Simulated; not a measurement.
Input (wB97M-V/def2-TZVPD):

Input:
```yaml
crystal:
  periodic: [false, false, false]
  atoms:
    - {symbol: C, position_ang: [0.05421122, 0.70484056, 0.00025981]}
    - {symbol: N, position_ang: [0.04393301, -0.75753911, 0.00046505]}
    - {symbol: H, position_ang: [-0.93688026, 1.17928349, -0.00704903]}
    - {symbol: H, position_ang: [-0.44952413, -1.11274988, 0.81056760]}
    - {symbol: H, position_ang: [-0.43767370, -1.11306154, -0.81660260]}
    - {symbol: H, position_ang: [0.58924350, 1.06029739, 0.88241211]}
    - {symbol: H, position_ang: [0.60203622, 1.05996094, -0.87414231]}
basis:
  gaussian:
    orbitals: def2-TZVPD
hamiltonian:
  xc: {name: wB97M-V}
total_charge: 1
magnetization: {spin_polarized: true, initial_magnetization: 1}
```

End of the output:

```
integrals: 0.04 GiB planned
608 factors; their error is unknown
integrals: 0.07 GiB planned
266 factors; integrals over basis functions are off by at most 3.2e-6 eV
mean field: 0.58 GiB planned
mean field evaluation 1: about -2592.3340 eV, gradient 3.8e1 eV
mean field evaluation 2: about -2594.9432 eV, gradient 2.9e1 eV
mean field evaluation 4: about -2598.2184 eV, gradient 1.9e0 eV
mean field evaluation 8: about -2598.2610 eV, gradient 5.2e-2 eV
mean field evaluation 16: about -2598.2415 eV, gradient 4.4e-4 eV
mean field -2598.24147259 eV, -95.4836129665 hartree, gradient 4.9e-5 eV, S^2 0.754095; 0 other end points of the search recorded, 0 dependent functions left out
reference -2598.24150743 eV, -95.4836142468 hartree; 9, 8 occupied and 110, 111 virtual orbitals, 608 factors
Total energy: -2598.24150743 eV, -95.4836142468 hartree
```
